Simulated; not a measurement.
The same path of C5H8O (14 atoms, charge 0, multiplicity 1) was run twice with different band settings.

Level of theory: RKS PBE0-D4/6-31G.

Relaxed end points:

```xyz
14
Properties=species:S:1:pos:R:3
C -1.180 -1.506 2.089
C -0.513 -1.100 0.861
C 0.044 -0.777 -0.168
C 0.732 -0.347 -1.384
O 1.483 0.880 -1.228
C 0.655 2.022 -0.934
H -0.523 -2.116 2.719
H -2.079 -2.096 1.877
H -1.489 -0.636 2.679
H 1.476 -1.087 -1.691
H 0.006 -0.235 -2.206
H 0.124 1.897 0.017
H -0.080 2.198 -1.733
H 1.331 2.874 -0.868
```

```xyz
14
Properties=species:S:1:pos:R:3
C -1.179 -1.505 2.088
C -0.498 -1.103 0.867
C 0.071 -0.780 -0.156
C 0.771 -0.348 -1.363
O 1.482 0.902 -1.212
C 0.615 2.023 -0.952
H -0.639 -2.308 2.602
H -2.193 -1.866 1.881
H -1.265 -0.666 2.787
H 1.541 -1.070 -1.647
H 0.059 -0.268 -2.201
H 0.070 1.899 -0.008
H -0.111 2.163 -1.767
H 1.263 2.898 -0.890
```

Common settings: movable images 5; climbing image yes; spring 5.0 eV/Å²; optimiser quadratic models (default); start path through a guess of the saddle point; end points relaxed.

| run | force threshold | iteration limit |
| --- | --- | --- |
| 1 | 0.03 eV/Å | 54 |
| 2 | 0.5 eV/Å | 56 |

(1) What does each run give, and how far can it be trusted?

Results:

(1) Run 1: converged after 23 iterations, highest image 0.000 eV above the first end. The highest image is an end point: on this band no image between the ends rises above it.
Run 2: converged after 7 iterations, highest image 0.018 eV above the first end. The threshold of 0.5 eV/Å is loose, so the images may lie well off the minimum-energy path. The order of the stationary point at the top wasn't checked.
Limits of this set-up: no polarisation functions.

Wall-clock times: PBE0-D4/6-31G relaxation (2 runs, 14 atoms), 74 s to 2.2 min each; PBE0-D4/6-31G vibrational analysis, 7.2 min; PBE0-D4/6-31G path search (2 runs, 14 atoms), 5 to 14 min each. They ran on one thread of Arm Neoverse N1. Launch command: `dft run input.yaml --threads 1 --pin off --max-ram 2048MiB --backend cpu --events-out ev --progress --plain --runs-dir out`. Each time covers all that its run computed. The hosts were shared with other jobs. The program was a development build.
